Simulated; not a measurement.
We consider antifluorite Na2Se, described by G0W0@PBEsol (unnamed code hard PAW, contour deformation, complete-basis limit).

Settings: largest k mesh 6×6×6 (not extrapolated in the mesh).

Cell (measured lattice):

```cif
data_Na8Se4
_chemical_formula_sum 'Na8 Se4'
_space_group_name_H-M_alt 'Fm-3m'
_space_group_IT_number 225
_space_group_name_Hall '-F 4 2 3'
_cell_length_a 6.80900
_cell_length_b 6.80900
_cell_length_c 6.80900
_cell_angle_alpha 90.000
_cell_angle_beta 90.000
_cell_angle_gamma 90.000
loop_
_atom_site_label
_atom_site_type_symbol
_atom_site_symmetry_multiplicity
_atom_site_Wyckoff_symbol
_atom_site_fract_x
_atom_site_fract_y
_atom_site_fract_z
_atom_site_occupancy
Na1 Na 8 c 0.25000 0.25000 0.25000 1
Se1 Se 4 a 0.00000 0.00000 0.00000 1
```
(The calculation used a cell of 3 atoms; values per cell refer to that cell.)

Problem. Give the computed band gap.

Solution. 
- band gap = 3.61 eV (direct)

Note: cell and atoms aren't relaxed at this level; the gap holds a correction of +0.16 eV to the complete basis.

Spin–orbit coupling is not included.

The computed numbers hold no vibrational or temperature effects.
